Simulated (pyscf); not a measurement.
**Routes from •O–PH₂ (SMILES [O]P) + H₂ (SMILES [H][H])**

Candidate steps break at most two bonds and form at most two. Each was searched with GFN2-xTB (tblite) first. Optimised with ωB97X-D3(BJ)/def2-SVP in PySCF. Energies: ωB97M-D3(BJ)/def2-TZVP, kJ/mol, from the separated reactants, doublet surface; ΔG‡ with ideal gas, 1 atm, RRHO with modes under 100 cm⁻¹ raised to 100, one conformer, R ln 2 for chiral ones without a mode under 150 cm⁻¹.

```csv
products,type,ΔE‡,ΔE,ΔG‡ 298 K,ΔG‡ 900 K,ν‡ (cm⁻¹)
HO–PH₂ + H•,hydrogen abstraction,112.5,+74.3,137.4,206.3,1995i
HO–PH• + H₂,concerted two-bond exchange,185.6,-34.7,218.3,292.9,2204i
```

Plain bond fissions and candidates not yet searched are not listed, and one of them may be faster. Each barrier is that of the saddle found; lower ones may exist.
